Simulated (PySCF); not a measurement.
C$_{2}$H$_{6}$O, triplet, at the geometry of the source list (a higher spin typed on purpose: for a closed-shell molecule this is an excited state); HF/6-31G* (PySCF).

Here is a job for PySCF.
```python
from pyscf import gto, scf

mol = gto.M(
    atom='''
C     1.166400    0.054900   -0.080300
O    -0.035400    0.252900   -0.778300
C    -1.170100   -0.028400   -0.001100
H     1.269100   -0.987300    0.248000
H     1.227500    0.706800    0.800500
H     1.971500    0.299500   -0.769600
H    -1.176000   -1.074500    0.331000
H    -2.035400    0.156600   -0.633700
H    -1.217600    0.619600    0.883400
''',
    basis='6-31g*',
    charge=0,
    spin=2,
    verbose=4,
)

mf = scf.UHF(mol)
mf.diis_space = 2
mf.kernel()
```

**Question.** What does PySCF print? Leave out banner, timings and long lists.

**Answer.** 
```
PySCF version 2.14.0

[INPUT] verbose = 4
[INPUT] num. atoms = 9
[INPUT] num. electrons = 26
[INPUT] charge = 0
[INPUT] spin (= nelec alpha-beta = 2S) = 2
[INPUT] symmetry False subgroup None
[INPUT] Mole.unit = angstrom
[INPUT] Symbol           X                Y                Z      unit          X                Y                Z       unit  Magmom
[INPUT]  1 C      1.166400000000   0.054900000000  -0.080300000000 AA    2.204176551693   0.103745964239  -0.151745007803 Bohr   0.0
[INPUT]  2 O     -0.035400000000   0.252900000000  -0.778300000000 AA   -0.066896304810   0.477911736903  -1.470773842749 Bohr   0.0
[INPUT]  3 C     -1.170100000000  -0.028400000000  -0.001100000000 AA   -2.211168538354  -0.053668221938  -0.002078698737 Bohr   0.0
[INPUT]  4 H      1.269100000000  -0.987300000000   0.248000000000 AA    2.398251424686  -1.865726602783   0.468652078892 Bohr   0.0
[INPUT]  5 H      1.227500000000   0.706800000000   0.800500000000 AA    2.319638817904   1.335658424843   1.512725762714 Bohr   0.0
[INPUT]  6 H      1.971500000000   0.299500000000  -0.769600000000 AA    3.725595054580   0.565972974307  -1.454333225465 Bohr   0.0
[INPUT]  7 H     -1.176000000000  -1.074500000000   0.331000000000 AA   -2.222317922489  -2.030510720845   0.625499347231 Bohr   0.0
[INPUT]  8 H     -2.035400000000   0.156600000000  -0.633700000000 AA   -3.846348553940   0.295931111107  -1.197519445137 Bohr   0.0
[INPUT]  9 H     -1.217600000000   0.619600000000   0.883400000000 AA   -2.300930529270   1.170874306781   1.669384058441 Bohr   0.0

nuclear repulsion = 84.1888614678707
number of shells = 30
number of NR pGTOs = 105
number of NR cGTOs = 54
basis = 6-31g*
ecp = {}

******** <class 'pyscf.scf.uhf.UHF'> ********
method = UHF
initial guess = minao
damping factor = 0
level_shift factor = 0
DIIS = <class 'pyscf.scf.diis.CDIIS'>
diis_start_cycle = 1
diis_space = 2
diis_damp = 0
SCF conv_tol = 1e-09
SCF conv_tol_grad = None
SCF max_cycles = 50
direct_scf = True
direct_scf_tol = 1e-13
number electrons alpha = 14  beta = 12
Set gradient conv threshold to 3.16228e-05
init E= -154.326150336705

cycle= 1 E= -153.659996473859  delta_E= 0.666  |g|= 0.28  |ddm|= 5.36

cycle= 2 E= -153.721155267807  delta_E= -0.0612  |g|= 0.141  |ddm|= 0.644

cycle= 3 E= -153.737304782375  delta_E= -0.0161  |g|= 0.0645  |ddm|= 0.205
cycle= 4 E= -153.745270177352  delta_E= -0.00797  |g|= 0.0459  |ddm|= 0.225
cycle= 5 E= -153.748802144125  delta_E= -0.00353  |g|= 0.0255  |ddm|= 0.233
cycle= 6 E= -153.750185556055  delta_E= -0.00138  |g|= 0.0178  |ddm|=  0.2
cycle= 7 E= -153.750717205567  delta_E= -0.000532  |g|= 0.0112  |ddm|= 0.166
cycle= 8 E= -153.751066784739  delta_E= -0.00035  |g|= 0.00821  |ddm|= 0.164
cycle= 9 E= -153.751322505009  delta_E= -0.000256  |g|= 0.00647  |ddm|= 0.183
cycle= 10 E= -153.751463263035  delta_E= -0.000141  |g|= 0.00527  |ddm|= 0.123
cycle= 11 E= -153.751597997623  delta_E= -0.000135  |g|= 0.00475  |ddm|= 0.141
cycle= 12 E= -153.751690711858  delta_E= -9.27e-05  |g|= 0.00407  |ddm|= 0.107
cycle= 13 E= -153.751809869823  delta_E= -0.000119  |g|= 0.00369  |ddm|= 0.161
cycle= 14 E= -153.751870659952  delta_E= -6.08e-05  |g|= 0.00307  |ddm|= 0.0915
cycle= 15 E= -153.751927835739  delta_E= -5.72e-05  |g|= 0.00286  |ddm|= 0.0999
cycle= 16 E= -153.751956344021  delta_E= -2.85e-05  |g|= 0.00246  |ddm|= 0.0536
cycle= 17 E= -153.751996428952  delta_E= -4.01e-05  |g|= 0.00226  |ddm|= 0.0869
cycle= 18 E= -153.752022694638  delta_E= -2.63e-05  |g|= 0.00187  |ddm|= 0.0636
cycle= 19 E= -153.752046446167  delta_E= -2.38e-05  |g|= 0.00172  |ddm|= 0.0679
cycle= 20 E= -153.752055773553  delta_E= -9.33e-06  |g|= 0.00147  |ddm|= 0.0288
cycle= 21 E= -153.752068597921  delta_E= -1.28e-05  |g|= 0.00137  |ddm|= 0.0457
cycle= 22 E= -153.752077654025  delta_E= -9.06e-06  |g|= 0.00114  |ddm|= 0.0357
cycle= 23 E= -153.752087205039  delta_E= -9.55e-06  |g|= 0.00104  |ddm|= 0.0446
cycle= 24 E= -153.752091028353  delta_E= -3.82e-06  |g|= 0.000874  |ddm|= 0.0197
cycle= 25 E= -153.752095416576  delta_E= -4.39e-06  |g|= 0.000814  |ddm|= 0.0262
cycle= 26 E= -153.752098070638  delta_E= -2.65e-06  |g|= 0.000693  |ddm|= 0.0173
cycle= 27 E= -153.752101486564  delta_E= -3.42e-06  |g|= 0.000632  |ddm|= 0.0261
cycle= 28 E= -153.752103264523  delta_E= -1.78e-06  |g|= 0.000521  |ddm|= 0.0152
cycle= 29 E= -153.752104923814  delta_E= -1.66e-06  |g|= 0.000484  |ddm|= 0.0167
cycle= 30 E= -153.752105696695  delta_E= -7.73e-07  |g|= 0.000415  |ddm|= 0.00839
cycle= 31 E= -153.752106792146  delta_E= -1.1e-06  |g|= 0.000381  |ddm|= 0.0138
cycle= 32 E= -153.752107523555  delta_E= -7.31e-07  |g|= 0.000313  |ddm|= 0.0104
cycle= 33 E= -153.752108192963  delta_E= -6.69e-07  |g|= 0.000288  |ddm|= 0.0113
cycle= 34 E= -153.752108449697  delta_E= -2.57e-07  |g|= 0.000245  |ddm|= 0.0047
cycle= 35 E= -153.752108797123  delta_E= -3.47e-07  |g|= 0.000227  |ddm|= 0.00736
cycle= 36 E= -153.752109038532  delta_E= -2.41e-07  |g|= 0.000189  |ddm|= 0.00567
cycle= 37 E= -153.752109299722  delta_E= -2.61e-07  |g|= 0.000173  |ddm|= 0.00729
cycle= 38 E= -153.752109406767  delta_E= -1.07e-07  |g|= 0.000144  |ddm|= 0.00331
cycle= 39 E= -153.752109525845  delta_E= -1.19e-07  |g|= 0.000134  |ddm|= 0.00428
cycle= 40 E= -153.752109595385  delta_E= -6.95e-08  |g|= 0.000114  |ddm|= 0.00273
cycle= 41 E= -153.75210968647  delta_E= -9.11e-08  |g|= 0.000104  |ddm|= 0.00419
cycle= 42 E= -153.752109735639  delta_E= -4.92e-08  |g|= 8.55e-05  |ddm|= 0.00254
cycle= 43 E= -153.752109780821  delta_E= -4.52e-08  |g|= 7.94e-05  |ddm|= 0.00276
cycle= 44 E= -153.752109801163  delta_E= -2.03e-08  |g|= 6.79e-05  |ddm|= 0.00134
cycle= 45 E= -153.75210983003  delta_E= -2.89e-08  |g|= 6.25e-05  |ddm|= 0.00221
cycle= 46 E= -153.752109849632  delta_E= -1.96e-08  |g|= 5.13e-05  |ddm|= 0.00169
cycle= 47 E= -153.752109867793  delta_E= -1.82e-08  |g|= 4.71e-05  |ddm|= 0.00186
cycle= 48 E= -153.752109874697  delta_E= -6.9e-09  |g|= 3.99e-05  |ddm|= 0.000772
cycle= 49 E= -153.752109883882  delta_E= -9.19e-09  |g|= 3.7e-05  |ddm|= 0.00119
cycle= 50 E= -153.752109890184  delta_E= -6.3e-09  |g|= 3.1e-05  |ddm|= 0.000903
SCF not converged.
SCF energy = -153.752109890184 after 50 cycles  <S^2> = 2.0130508  2S+1 = 3.008688
```

The run did not converge; its last values are not results.
